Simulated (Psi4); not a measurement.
# UBHLYP/6-311+G(d,p) run of CH5OSi (SMILES CO[SiH2]), part 2 of 2

Psi4 1.11. The steps go on from the part before.

## (3) The singlet cation: the energy at BHLYP/6-311+G(d,p)

File input.json:

```json
{
 "schema_name": "qcschema_input",
 "schema_version": 1,
 "molecule": {
  "schema_name": "qcschema_molecule",
  "schema_version": 2,
  "symbols": ["C", "O", "Si", "H", "H", "H", "H", "H"],
  "geometry": [-0.51362756, 2.042416, 0.64382969, -0.36963043, 0.21637364, -1.2882263, -0.00642507, -2.82721926, -0.77081929, -0.21353905, 3.89869397, -0.20201172, 0.93276882, 1.73628036, 2.09495038, -2.37406293, 2.02257387, 1.54825261, 0.66291592, -3.95840931, -3.25713195, 2.05583305, -3.23861263, 1.12589883],
  "molecular_charge": 1,
  "molecular_multiplicity": 1,
  "fix_symmetry": "c1"
 },
 "driver": "energy",
 "model": {
  "method": "bhhlyp",
  "basis": "6-311+G**"
 },
 "keywords": {
  "puream": true,
  "e_convergence": 1e-09,
  "d_convergence": 1e-08,
  "scf_type": "pk",
  "dft_radial_points": 99,
  "dft_spherical_points": 590
 }
}
```

On the command line:

```bash
$ psi4 --qcschema input.json -n 1 --memory 1600MB
```

stdout:

```text
Psi4 1.11 release

   => Loading Basis Set <=

    Name: 6-311+G**
    Role: ORBITAL
    Keyword: BASIS

         ---------------------------------------------------------
                                   SCF
                              RKS Reference
                        1 Threads,   1525 MiB Core
         ---------------------------------------------------------

  ==> Geometry <==

    Molecular point group: c1
    Full point group: C1

    Geometry (in Bohr), charge = 1, multiplicity = 1:

       Center              X                  Y                   Z               Mass
    ------------   -----------------  -----------------  -----------------  -----------------
         C           -0.330328535416     2.872806154484     1.186749453982    12.000000000000
         O           -0.186331405416     1.046763794484    -0.745306536018    15.994914619570
         SI           0.176873954584    -1.996829105516    -0.227899526018    27.976926534650
         H           -0.030240025416     4.729084124484     0.340908043982     1.007825032230
         H            1.116067844584     2.566670514484     2.637870143982     1.007825032230
         H           -2.190763905416     2.852964024484     2.091172373982     1.007825032230
         H            0.846214944584    -3.128019155516    -2.714212186018     1.007825032230
         H            2.239132074584    -2.408222475516     1.668818593982     1.007825032230

  Running in c1 symmetry.

  Rotational constants: A =      1.35437  B =      0.19447  C =      0.17936 [cm^-1]
  Rotational constants: A =  40603.13074  B =   5830.17473  C =   5377.09149 [MHz]
  Nuclear repulsion =  109.472985498490573

  Charge       = 1
  Multiplicity = 1
  Electrons    = 32
  Nalpha       = 16
  Nbeta        = 16

  ==> Algorithm <==

  SCF Algorithm Type is PK.
  DIIS enabled.
  MOM disabled.
  Fractional occupation disabled.
  Guess Type is SAD.
  Energy threshold   = 1.00e-09
  Density threshold  = 1.00e-08
  Integral threshold = 1.00e-12

  ==> Primary Basis <==

  Basis Set: 6-311+G**
    Blend: 6-311+G**
    Number of shells: 54
    Number of basis functions: 104
    Number of Cartesian functions: 107
    Spherical Harmonics?: true
    Max angular momentum: 2

  ==> DFT Potential <==

   => LibXC <=

    Version 7.1.2

   => Composite Functional: BHANDHLYP <=

    BHandHLYP Hyb-GGA Exchange-Correlation Functional

    Defined through Gaussian implementation.

    Deriv               =              1
    GGA                 =           TRUE
    Meta                =          FALSE

    Exchange Hybrid     =           TRUE
    MP2 Hybrid          =          FALSE

   => Exchange Functionals <=

    0.5000         Becke 88

   => Exact (HF) Exchange <=

    0.5000               HF

   => Correlation Functionals <=

    1.0000   Lee, Yang & Parr

   => LibXC Density Thresholds  <==

    XC_HYB_GGA_XC_BHANDHLYP:  1.00E-15

   => Molecular Quadrature <=

    Radial Scheme          =       TREUTLER
    Pruning Scheme         =           NONE
    Nuclear Scheme         =       TREUTLER

    Blocking Scheme        =         OCTREE
    BS radius alpha        =              1
    Pruning alpha          =              1
    Radial Points          =             99
    Spherical Points       =            590
    Total Points           =         447766
    Total Blocks           =           3170
    Max Points             =            256
    Max Functions          =            103
    Weights Tolerance      =       1.00E-15

  ==> Integral Setup <==

  Using in-core PK algorithm.
   Calculation information:
      Number of atoms:                   8
      Number of AO shells:              54
      Number of primitives:             93
      Number of atomic orbitals:       107
      Number of basis functions:       104

      Integral cutoff                 1.00e-12
      Number of threads:                 1

  Performing in-core PK
  Using 29817060 doubles for integral storage.
  We computed 1004100 shell quartets total.
  Whereas there are 1103355 unique shell quartets.

  ==> DiskJK: Disk-Based J/K Matrices <==

    J tasked:                  Yes
    K tasked:                  Yes
    wK tasked:                  No
    Memory [MiB]:              892
    Schwarz Cutoff:          1E-12

  Cached 20.0% of DFT collocation blocks in 0.206 [GiB].

  Minimum eigenvalue in the overlap matrix is 1.7223230841E-03.
  Reciprocal condition number of the overlap matrix is 2.1122353619E-04.
    Using symmetric orthogonalization.

  ==> Pre-Iterations <==

  SCF Guess: Superposition of Atomic Densities via on-the-fly atomic UHF (no occupation information).

   -------------------------
    Irrep   Nso     Nmo
   -------------------------
     A        104     104
   -------------------------
    Total     104     104
   -------------------------

  ==> Iterations <==

                        Total Energy        Delta E     RMS |[F,P]|

   @RKS iter SAD:  -405.11542587893723   -4.05115e+02   0.00000e+00
   @RKS iter   1:  -405.30697976634764   -1.91554e-01   5.82760e-03 DIIS/ADIIS
   @RKS iter   2:  -405.00311738775167    3.03862e-01   9.85106e-03 DIIS/ADIIS
   @RKS iter   3:  -405.46250030488631   -4.59383e-01   1.35393e-03 DIIS/ADIIS
   @RKS iter   4:  -405.46929992325687   -6.79962e-03   3.67488e-04 DIIS/ADIIS
   @RKS iter   5:  -405.46994043288510   -6.40510e-04   7.48543e-05 DIIS
   @RKS iter   6:  -405.46996688962923   -2.64567e-05   1.53005e-05 DIIS
   @RKS iter   7:  -405.46996850895556   -1.61933e-06   2.11622e-06 DIIS
   @RKS iter   8:  -405.46996860720128   -9.82457e-08   7.82129e-07 DIIS
   @RKS iter   9:  -405.46996862267991   -1.54786e-08   2.72878e-07 DIIS
   @RKS iter  10:  -405.46996862517960   -2.49969e-09   6.22833e-08 DIIS
   @RKS iter  11:  -405.46996862530335   -1.23748e-10   1.67249e-08 DIIS
   @RKS iter  12:  -405.46996862530949   -6.13909e-12   3.09693e-09 DIIS
  Energy and wave function converged.

  ==> Post-Iterations <==

   Electrons on quadrature grid:
      Ntotal   =   32.0000001146 ; deviation = 1.146e-07

    Orbital Energies [Eh]
    ---------------------

    Doubly Occupied:

       1A    -67.463456     2A    -19.948029     3A    -10.823564
       4A     -5.930017     5A     -4.197168     6A     -4.192495
       7A     -4.190629     8A     -1.404862     9A     -1.003328
      10A     -0.856502    11A     -0.754832    12A     -0.748065
      13A     -0.738896    14A     -0.653704    15A     -0.608072
      16A     -0.598099

    Virtual:

      17A     -0.347266    18A     -0.182068    19A     -0.132946
      20A     -0.125018    21A     -0.092483    22A     -0.087491
      23A     -0.082365    24A     -0.072550    25A     -0.045794
      26A     -0.043791    27A     -0.028078    28A     -0.022438
      29A      0.023179    30A      0.031976    31A      0.054419
      32A      0.080878    33A      0.087008    34A      0.102537
      35A      0.115659    36A      0.120916    37A      0.128560
      38A      0.165957    39A      0.191132    40A      0.221995
      41A      0.254120    42A      0.291184    43A      0.297071
      44A      0.340289    45A      0.413517    46A      0.418789
      47A      0.461603    48A      0.493426    49A      0.497511
      50A      0.531213    51A      0.593819    52A      0.659538
      53A      0.754684    54A      0.777422    55A      0.874312
      56A      0.880160    57A      0.987439    58A      1.009385
      59A      1.016325    60A      1.052750    61A      1.104013
      62A      1.180655    63A      1.217614    64A      1.307049
      65A      1.356027    66A      1.371496    67A      1.427899
      68A      1.442427    69A      1.459073    70A      1.483555
      71A      1.571523    72A      1.587430    73A      1.654156
      74A      1.778046    75A      1.939197    76A      1.943258
      77A      2.029267    78A      2.074932    79A      2.340140
      80A      2.387418    81A      2.397910    82A      2.421163
      83A      2.457972    84A      2.474866    85A      2.491007
      86A      2.722126    87A      2.785139    88A      2.891425
      89A      2.938479    90A      3.051464    91A      3.239203
      92A      3.729251    93A      3.752302    94A      3.953140
      95A      4.948318    96A      4.997056    97A      5.467296
      98A      5.519113    99A     11.324142   100A     11.427646
     101A     11.497224   102A     24.120502   103A     50.227320
     104A    141.786833

    Final Occupation by Irrep:
              A
    DOCC [    16 ]
    NA   [    16 ]
    NB   [    16 ]

  @RKS Final Energy:  -405.46996862530949

   => Energetics <=

    Nuclear Repulsion Energy =            109.4729854984905728
    One-Electron Energy =                -768.1553696939764677
    Two-Electron Energy =                 272.0420751862212114
    DFT Exchange-Correlation Energy =     -18.8296596160448537
    Empirical Dispersion Energy =           0.0000000000000000
    VV10 Nonlocal Energy =                  0.0000000000000000
    Total Energy =                       -405.4699686253094910

Computation Completed

Properties will be evaluated at   0.000000,   0.000000,   0.000000 [a0]

Properties computed using the SCF density matrix

 Multipole Moments:

 ------------------------------------------------------------------------------------
     Multipole            Electronic (a.u.)      Nuclear  (a.u.)        Total (a.u.)
 ------------------------------------------------------------------------------------

 L = 1.  Multiply by 2.5417464519 to convert [e a0] to [Debye]
 Dipole X            :         -1.1108073            0.9840238           -0.1267835
 Dipole Y            :         -3.6212859            2.2678168           -1.3534691
 Dipole Z            :         -1.3749066            1.9920080            0.6171014
 Magnitude           :                                                    1.4929055

 ------------------------------------------------------------------------------------

	total time  =         26 seconds =       0.43 minutes

    Psi4 run time: 0:00:26.25
```

The result, in JSON:

```text
{
 "driver": "energy",
 "model": {
  "method": "bhhlyp",
  "basis": "6-311+G**"
 },
 "success": true,
 "return_result": -405.4699686253095,
 "properties": {
  "calcinfo_nbasis": 104,
  "calcinfo_nmo": 104,
  "calcinfo_nalpha": 16,
  "calcinfo_nbeta": 16,
  "calcinfo_natom": 8,
  "nuclear_repulsion_energy": 109.47298549849057,
  "return_energy": -405.4699686253095,
  "scf_one_electron_energy": -768.1553696939765,
  "scf_two_electron_energy": 272.0420751862212,
  "scf_xc_energy": -18.829659616044854,
  "scf_dipole_moment": [-0.1267835075333803, -1.3534690510713165, 0.6171014398086352],
  "scf_total_energy": -405.4699686253095,
  "scf_iterations": 12
 }
}
```

Wall time 28 s (1 thread of Intel Xeon Platinum 8375C at 2.90GHz (Ice Lake), shared host); peak memory 0.67 GiB.

## (4) Summary of results

This closing draws on all 2 parts.

Level: UBHLYP/6-311+G**.

| quantity | value |
| --- | --- |
| doublet CH5OSi: total energy | -405.77083 Eh |
| doublet CH5OSi: dipole moment | 1.37 D |
| doublet CH5OSi: HOMO energy (highest over α and β) | -6.84 eV |
| doublet CH5OSi: LUMO energy (lowest over α and β) | -1.48 eV |
| doublet CH5OSi: ⟨S²⟩ | 0.752 |
| doublet CH5OSi: largest force on an atom | 0.390 eV/Å |
| singlet cation: total energy | -405.46997 Eh |
| singlet cation: HOMO energy | -16.28 eV |
| singlet cation: LUMO energy | -9.45 eV |
| singlet cation: HOMO–LUMO gap | 6.83 eV |
| vertical ionisation energy (to the singlet cation) | 8.187 eV |

What this shows: The vertical ionisation energy comes to 8.19 eV (189 kcal/mol). The largest force (doublet CH5OSi) is 0.39 eV/Å: the shape isn't a stationary point for this species at this level. Only the singlet of the ionised species was computed; a triplet could lie lower. Mulliken charges (doublet CH5OSi) run from -0.39 on O2 to +0.52 on Si3; in a basis this large or diffuse they mean little.
